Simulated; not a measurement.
# The pair H₃O···C₂H₄, charge +1: a pair, distance and turn

Program: an electronic-structure code. Level of theory: RKS PBE0-D4/def2-TZVPD. These are calculated values, not measurements.

## Step 1: The starting structure

10 atoms, charge 1, spin multiplicity 1.

Atoms are counted from 1 here; the program's logs count them from 0.

Bond lengths: O1–H2 1.131 Å, O1–H3 0.983 Å, O1–H4 0.983 Å, C5–C6 1.357 Å, C5–H7 1.102 Å, C5–H8 1.102 Å, C6–H9 1.102 Å, C6–H10 1.102 Å. Angles: H2–O1–H3 114.6°, H2–O1–H4 114.6°, H3–O1–H4 110.1°, C6–C5–H7 121.3°, C6–C5–H8 121.5°, H7–C5–H8 117.0°, C5–C6–H9 121.5°, C5–C6–H10 121.6°, H9–C6–H10 116.9°.

Coordinates:

```
O    -0.59019   -0.34709   -1.55226
H    -0.18762   -0.10891   -0.52235
H     0.06929   -0.73417   -2.17026
H    -1.06679    0.39481   -1.98724
C     0.80487    0.49466    0.77114
C    -0.22642   -0.23569    1.26546
H     1.78275    0.03317    0.55697
H     0.72989    1.58758    0.65070
H    -1.18395    0.23429    1.54201
H    -0.13174   -1.31845    1.44574
```

This geometry comes from a loose relaxation at PBE in a small basis, which is not shown.

## Step 5: The grid

- distance C5···H2: 9 values from 1.512 to 3.512 Å
- turn of O1, H2, H3, H4 about its own atom H2: 8 values from −180 to 135 °, periodic

Nothing else is relaxed (both partners rigid). Energies count from the ion and the molecule far apart, frozen as in the relaxed pair, each in its own basis (no counterpoise correction). Points are written as (first, second).

(The set-up runs are not shown.)

## Step 6: The run at (1.621 Å, 0°)

Contents of input.yaml:

```yaml
crystal:
  periodic: [false, false, false]
  atoms:
    - { symbol: O, position_ang: [-0.523689, -0.265376, -1.419849] }
    - { symbol: H, position_ang: [-0.123268, -0.055364, -0.428355] }
    - { symbol: H, position_ang: [0.087988, -0.768245, -1.984631] }
    - { symbol: H, position_ang: [-0.836566, 0.52881, -1.886088] }
    - { symbol: C, position_ang: [0.795491, 0.50497, 0.783894] }
    - { symbol: C, position_ang: [-0.207293, -0.241492, 1.262621] }
    - { symbol: H, position_ang: [1.767283, 0.073066, 0.561168] }
    - { symbol: H, position_ang: [0.698474, 1.581588, 0.674395] }
    - { symbol: H, position_ang: [-1.159628, 0.198892, 1.543507] }
    - { symbol: H, position_ang: [-0.091629, -1.30839, 1.430332] }
total_charge: 1
basis:
  gaussian: { orbitals: def2-TZVPD }
hamiltonian:
  xc: pbe0
  dispersion: d4
output:
  forces: true
```

The run is started by

```bash
$ dft run input.yaml --threads 1 --pin off --max-ram 2560MiB --backend cpu --events-out ev --progress --plain --runs-dir out
```

Q: Estimate wall time and peak memory on 1 thread of Arm Neoverse V2, shared host.

About 4.2 s, with a peak of 0.3 GiB.
